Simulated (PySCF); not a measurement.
# isopropylamine (C₃H₉N): a tour of settings, part 2 of 2

PySCF 2.14.0. Atoms count from 0. The steps go on from the part before.

### Step 5. Indirect couplings: LDA/6-311+G(2d,p)

The job: settings as JSON, then the geometry in Å.

```
{"job": {"kind": "j", "xc": "LDA", "basis": "6-311+G(2d,p)", "scf": {"aux": "def2-qzvpp-jkfit"}}, "charge": 0, "multiplicity": 1}
C      1.314121    -0.459988     0.014068
C     -0.137240    -0.128076    -0.322815
C     -0.467521     1.311059     0.065053
N     -1.004065    -1.022998     0.433616
H      1.466336    -0.373667     1.086352
H      1.988101     0.221528    -0.498153
H      1.553625    -1.477397    -0.288111
H     -0.275481    -0.236321    -1.417110
H      0.203701     2.003511    -0.436136
H     -1.490285     1.557345    -0.212563
H     -0.363664     1.429811     1.140054
H     -1.978697    -0.834880     0.225572
H     -0.813320    -1.989441     0.192445
```

With the program's defaults for keys left out, this is: LDA/6-311+G(2d,p) indirect spin-spin coupling, non-relativistic, gas phase.

Output:

```text
final grid: 92968 points
cycle   1  E = -172.8355546217  dE =  1.224e-01  |g| = 6.682e-01  |ddm| = 2.575e+00
cycle   2  E = -172.5859866937  dE =  2.496e-01  |g| = 1.200e+00  |ddm| = 2.152e+00
cycle   3  E = -172.9460798956  dE = -3.601e-01  |g| = 1.302e-01  |ddm| = 1.646e+00
cycle   4  E = -172.9488577289  dE = -2.778e-03  |g| = 6.700e-02  |ddm| = 1.389e-01
cycle   5  E = -172.9498119072  dE = -9.542e-04  |g| = 1.067e-02  |ddm| = 6.185e-02
cycle   6  E = -172.9498342369  dE = -2.233e-05  |g| = 4.233e-03  |ddm| = 1.717e-02
cycle   7  E = -172.9498379754  dE = -3.739e-06  |g| = 6.869e-04  |ddm| = 3.601e-03
cycle   8  E = -172.9498380886  dE = -1.132e-07  |g| = 1.923e-04  |ddm| = 1.166e-03
cycle   9  E = -172.9498380992  dE = -1.062e-08  |g| = 1.560e-05  |ddm| = 4.570e-04
cycle  10  E = -172.9498380992  dE = -6.764e-11  |g| = 2.921e-06  |ddm| = 3.393e-05
converged SCF energy = -172.9498380992

Indirect spin-spin couplings (Hz)
  i      j    bonds     total        FC       PSO       DSO        SD
  0 C    1 C    1     17.921    18.243    -0.533     0.211         -
  0 C    2 C    2     -0.036     0.212    -0.243    -0.006         -
  0 C    3 N    2     -4.732    -4.922     0.160     0.002     0.028
  0 C    4 H    1     91.667    89.756     1.190     0.721         -
  0 C    5 H    1     88.966    86.912     1.362     0.691         -
  0 C    6 H    1     88.052    85.939     1.415     0.698         -
  0 C    7 H    2      1.814     1.940     0.024    -0.149         -
  0 C    8 H    3      1.883     1.917    -0.029    -0.005         -
  0 C    9 H    3      8.622     8.747     0.352    -0.477         -
  0 C   10 H    3      2.632     2.681    -0.027    -0.022         -
  0 C   11 H    3      9.092     9.227     0.491    -0.626         -
  0 C   12 H    3      0.841     0.849     0.013    -0.021         -
  1 C    2 C    1     17.961    18.282    -0.532     0.211         -
  1 C    3 N    1      1.253     1.929     0.045    -0.086    -0.636
  1 C    4 H    2     -3.205    -3.227     0.108    -0.086         -
  1 C    5 H    2     -0.480    -0.476     0.093    -0.098         -
  1 C    6 H    2     -2.158    -2.098     0.051    -0.110         -
  1 C    7 H    1     92.914    91.383     0.430     1.102         -
  1 C    8 H    2     -0.482    -0.479     0.095    -0.098         -
  1 C    9 H    2     -2.141    -2.079     0.048    -0.110         -
  1 C   10 H    2     -3.203    -3.226     0.109    -0.086         -
  1 C   11 H    2     -0.804    -0.832     0.350    -0.322         -
  1 C   12 H    2     -0.812    -0.841     0.349    -0.320         -
  2 C    3 N    2     -4.745    -4.934     0.160     0.002     0.028
  2 C    4 H    3      2.725     2.774    -0.030    -0.018         -
  2 C    5 H    3      1.800     1.836    -0.026    -0.009         -
  2 C    6 H    3      8.612     8.737     0.352    -0.477         -
  2 C    7 H    2      1.840     1.964     0.025    -0.150         -
  2 C    8 H    1     88.955    86.901     1.363     0.691         -
  2 C    9 H    1     88.041    85.928     1.417     0.697         -
  2 C   10 H    1     91.622    89.711     1.190     0.721         -
  2 C   11 H    3      0.816     0.826     0.014    -0.023         -
  2 C   12 H    3      9.073     9.208     0.490    -0.625         -
  3 N    4 H    3     -1.248    -1.282     0.033    -0.015     0.016
  3 N    5 H    3     -6.202    -6.284    -0.110     0.203    -0.011
  3 N    6 H    3     -1.323    -1.279    -0.077     0.017     0.016
  3 N    7 H    2      1.059     1.022    -0.121     0.117     0.040
  3 N    8 H    3     -6.190    -6.272    -0.110     0.203    -0.011
  3 N    9 H    3     -1.246    -1.204    -0.077     0.019     0.016
  3 N   10 H    3     -1.302    -1.335     0.033    -0.017     0.017
  3 N   11 H    1    -49.935   -46.633    -2.745    -0.285    -0.273
  3 N   12 H    1    -49.921   -46.618    -2.745    -0.286    -0.272
  4 H    5 H    2     -7.436    -7.296     2.441    -2.580         -
  4 H    6 H    2     -7.456    -7.343     2.388    -2.501         -
  4 H    7 H    3      7.695     8.141     2.406    -2.853         -
  4 H    8 H    4     -0.306    -0.201     0.505    -0.609         -
  4 H    9 H    4     -0.456    -0.217     1.427    -1.666         -
  4 H   11 H    4     -0.392    -0.113     1.833    -2.111         -
  4 H   12 H    4     -0.220    -0.106     0.525    -0.639         -
  5 H    6 H    2     -7.756    -7.640     2.472    -2.589         -
  5 H    7 H    3      1.228     1.291     0.317    -0.380         -
  5 H    8 H    4      0.193     0.041    -1.110     1.262         -
  5 H   10 H    4     -0.309    -0.200     0.539    -0.649         -
  5 H   11 H    4      2.400     2.686     1.940    -2.227         -
  5 H   12 H    4     -0.392    -0.116     1.535    -1.811         -
  6 H    7 H    3      2.930     3.011     0.282    -0.363         -
  6 H    9 H    4      2.077     2.325     1.626    -1.875         -
  6 H   10 H    4     -0.468    -0.230     1.421    -1.659         -
  6 H   11 H    4     -0.183     0.079     1.835    -2.097         -
  7 H    8 H    3      1.152     1.219     0.337    -0.404         -
  7 H    9 H    3      3.016     3.094     0.267    -0.345         -
  7 H   10 H    3      7.669     8.115     2.406    -2.852         -
  7 H   11 H    3      1.492     1.634     0.623    -0.765         -
  7 H   12 H    3      1.479     1.621     0.621    -0.763         -
  8 H    9 H    2     -7.770    -7.654     2.472    -2.588         -
  8 H   10 H    2     -7.479    -7.341     2.436    -2.574         -
  8 H   11 H    4     -0.398    -0.121     1.543    -1.820         -
  8 H   12 H    4      2.392     2.679     1.939    -2.226         -
  9 H   10 H    2     -7.453    -7.340     2.390    -2.503         -
  9 H   12 H    4     -0.208     0.055     1.832    -2.095         -
 10 H   11 H    4     -0.218    -0.106     0.509    -0.621         -
 10 H   12 H    4     -0.375    -0.098     1.833    -2.111         -
 11 H   12 H    2     -5.056    -5.443     4.728    -4.341         -
```

Wall time 14 s (1 thread of Arm Neoverse N1, shared host); peak memory 0.5 GiB.

This basis has no tight s functions, so the Fermi-contact terms are rough.

Key values: J(C1,H7) 92.9 Hz, J(C0,H4) 89.6 Hz, J(N3,H11) -49.9 Hz (means over like pairs).

### Step 6. NMR shieldings: PBE0/pcseg-1 in benzene

The job, as its differences from that of step 5:

```diff
@@ -1,2 +1,2 @@
-{"job": {"kind": "j", "xc": "LDA", "basis": "6-311+G(2d,p)", "scf": {"aux": "def2-qzvpp-jkfit"}}, "charge": 0, "multiplicity": 1}
+{"job": {"kind": "nmr", "xc": "PBE0", "basis": "pcseg-1", "solvent": "benzene", "pop": false}, "charge": 0, "multiplicity": 1}
 C      1.314121    -0.459988     0.014068
```

With the program's defaults for keys left out, this is: GIAO PBE0/pcseg-1 NMR shielding, non-relativistic, IEF-PCM benzene.

Output:

```text
coarse grid: 9904 points
cycle   1  E = -174.1804381654  dE =  1.933e-01  |g| = 3.958e-01  |ddm| = 3.145e+00
cycle   2  E = -174.1712554274  dE =  9.183e-03  |g| = 4.516e-01  |ddm| = 7.668e-01
cycle   3  E = -174.2201239053  dE = -4.887e-02  |g| = 3.102e-02  |ddm| = 4.101e-01
cycle   4  E = -174.2202650487  dE = -1.411e-04  |g| = 1.745e-02  |ddm| = 3.863e-02
cycle   5  E = -174.2203332287  dE = -6.818e-05  |g| = 2.212e-03  |ddm| = 1.633e-02
cycle   6  E = -174.2203342933  dE = -1.065e-06  |g| = 5.641e-04  |ddm| = 2.219e-03
final grid: 92968 points
cycle   7  E = -174.2418910769  dE = -2.340e-05  |g| = 7.902e-03  |ddm| = 2.187e-02
cycle   8  E = -174.2418853613  dE =  5.716e-06  |g| = 9.317e-03  |ddm| = 1.519e-02
cycle   9  E = -174.2419071154  dE = -2.175e-05  |g| = 3.964e-04  |ddm| = 8.406e-03
cycle  10  E = -174.2419071461  dE = -3.068e-08  |g| = 1.540e-04  |ddm| = 4.659e-04
cycle  11  E = -174.2419071513  dE = -5.245e-09  |g| = 2.784e-05  |ddm| = 1.505e-04
cycle  12  E = -174.2419071515  dE = -1.608e-10  |g| = 1.069e-05  |ddm| = 3.812e-05
converged SCF energy = -174.2419071515

GIAO shielding tensors (ppm)
atom      isotropic    diamagn.    paramagn.     s11        s22        s33       span
  0 C      168.405     247.569     -79.164    151.220    157.909    196.087     44.867
  1 C      146.638     242.669     -96.031    137.122    137.378    165.415     28.294
  2 C      168.479     247.558     -79.079    151.297    157.952    196.188     44.890
  3 N      218.537     315.937     -97.400    181.372    222.132    252.107     70.735
  4 H       30.844      30.163       0.682     27.979     28.979     35.575      7.596
  5 H       30.826      30.269       0.556     26.656     28.738     37.083     10.427
  6 H       30.678      30.305       0.373     26.656     28.399     36.979     10.323
  7 H       28.537      31.420      -2.883     24.816     26.892     33.902      9.086
  8 H       30.824      30.266       0.558     26.639     28.759     37.074     10.435
  9 H       30.666      30.288       0.378     26.651     28.366     36.982     10.331
 10 H       30.849      30.156       0.692     28.001     28.960     35.585      7.583
 11 H       31.099      32.051      -0.951     24.128     28.551     40.619     16.491
 12 H       31.107      32.059      -0.951     24.132     28.570     40.621     16.489
```

Wall time 8.9 s (1 thread of Arm Neoverse N1, shared host); peak memory 0.56 GiB.

This run: σ C1 146.6, C0 168.4, N3 218.5, H7 28.54, H4 30.78 ppm (means over like atoms).

### Step 7. Comparing the runs: spin-spin couplings

Couplings (Hz), each a mean over the pairs like the one named, with basis size and wall time:

```csv
run,C1–H7,C0–H4,N3–H11,C0–C1,H4–H5,H11–H12,C1–N3,functions,time
PBE0/MINI in dimethylsulfoxide,76.8,71.8,-28.0,23.6,-9.1,-7.7,-3.9,29,4.9 s
"LDA/6-311+G(2d,p)",92.9,89.6,-49.9,17.9,-7.6,-5.1,1.3,162,14 s
```

### Step 8. Comparing the runs: NMR shifts

Isotropic shieldings (ppm), means over like atoms, with basis size and wall time:

```csv
run,C1,C0,H7,H4,H11,N3,functions,time
B97-D/Sadlej pVTZ,140.9,167.5,28.14,31.05,31.25,210.9,177,42 s
PBE0/6-31G*,152.8,171.0,28.80,31.37,31.91,216.8,74,7.7 s
PBE0/pcseg-1 in benzene,146.6,168.4,28.54,30.78,31.10,218.5,101,8.9 s
```

### Step 9. Summary of results

What follows sums up all 2 parts.

| quantity | value |
| --- | --- |
| largest coupling of the table (PBE0/MINI) | 1J(C,H) C1–H7, 76.8 Hz |
| 13C shifts against TMS (B97-D/Sadlej pVTZ, means over atoms taken as alike) | 52.0, 25.5 ppm |
| 1H shifts against TMS (B97-D/Sadlej pVTZ, means over atoms taken as alike) | 4.10, 1.19, 0.99 ppm |
| 15N shifts against NH3 (B97-D/Sadlej pVTZ) | 57.6 ppm |
| range of J(C1,H7), mean over like pairs | 76.8 to 92.9 Hz |
| range of the shielding of C1 | 140.9 to 152.8 ppm |
| property runs in this session | 5, of which 0 failed and 1 gave unsound results |

In words: Single values in the summary come from the first run of each kind that ended normally (PBE0/MINI; B97-D/Sadlej pVTZ), which need not be the best level. A minimal basis gives no usable values, so read them as a test of settings alone. Of the pairs tabulated at PBE0/MINI, C1–H7 couples most strongly (76.8 Hz; Fermi contact 75.5 Hz). At B97-D/Sadlej pVTZ: The widest tensor belongs to N3: span 67 ppm, with a paramagnetic part of -71 ppm. The coupling C1–H7, as a mean over pairs of its kind, runs from 76.8 Hz (PBE0/MINI in dimethylsulfoxide) to 92.9 Hz (LDA/6-311+G(2d,p)). In ppm, C1 moves most: its shielding spreads over 11.8 ppm, from 140.9 (B97-D/Sadlej pVTZ) to 152.8 (PBE0/6-31G*). Couplings from bases without tight functions are rough.
